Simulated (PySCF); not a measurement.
# Spin–spin coupling constants

Geometry:
```tsv
atom	x (Å)	y (Å)	z (Å)
C1	-1.351	-0.384	-0.089
C2	0.153	-0.432	-0.351
C3	0.826	0.875	-0.088
P4	2.034	1.277	0.998
H5	-1.841	0.391	-0.699
H6	-1.559	-0.158	0.967
H7	-1.823	-1.349	-0.331
H8	0.323	-0.703	-1.410
H9	0.621	-1.224	0.254
H10	0.449	1.713	-0.694
H11	2.206	-0.033	1.566
```

Indirect spin–spin couplings were computed at B3LYP/pcJ-1 (spin–dipole term only in couplings to heteroatoms) (PySCF 2.14.0 with density-fitted response routines) on a PBE0-D3(BJ)/def2-SVP structure, for the isolated molecule, without vibrational or relativistic corrections. Couplings are averaged over pairs made equivalent by symmetry, fast rotation or ring inversion, so a value needn't be that of the named pair in this geometry, while other rotamers aren't included; one pair stands for each set, and the list holds a selection of those of at least 1.5 Hz over up to four bonds.

Isotopes: 13C, 1H, 31P.

```csv
pair,bonds,J (Hz)
"C1, C2",1,?
"C1, H5",1,?
"C2, C3",1,39.5
"C2, H8",1,134.3
"C3, P4",1,?
"C3, H10",1,155.0
"P4, H11",1,88.9
"C1, C3",2,-4.2
"C1, H8",2,?
"C2, P4",2,-22.3
"C2, H5",2,-3.3
"C2, H10",2,1.6
"C3, H8",2,-6.8
"C3, H11",2,?
"P4, H10",2,?
"H8, H9",2,-14.7
"C1, P4",3,10.5
"C1, H10",3,4.2
"C2, H11",3,12.4
"C3, H5",3,6.2
"P4, H8",3,12.4
"H5, H8",3,8.4
"H8, H10",3,?
"H10, H11",3,22.1
"C1, H11",4,?
"H8, H11",4,-1.8
```

Question: Estimate the withheld couplings, with signs.

Answer: 
- 1J(C1,C2) = 35.9 Hz (bond length 1.527 Å)
- 1J(C1,H5) = 134.2 Hz (bond length 1.101 Å)
- 1J(C3,P4) = -45.4 Hz (bond length 1.673 Å)
- 2J(C1,H8) = -5.5 Hz (mean over equivalent pairs that range from -8.1 to -2.8 Hz in this conformer)
- 2J(C3,H11) = -5.8 Hz (angle at P4 97°)
- 2J(P4,H10) = 45.7 Hz (angle at C3 115°)
- 3J(H8,H10) = 10.2 Hz (mean over equivalent pairs that range from 6.8 to 13.5 Hz in this conformer)
- 4J(C1,H11) = -1.9 Hz

Cost: the B3LYP/pcJ-1 indirect spin-spin coupling run behind this (11 atoms in its input) took 13 s of wall time on one thread of Arm Neoverse V2, with a peak memory of 0.77 GiB. The host was shared with other jobs, which can slow a run.
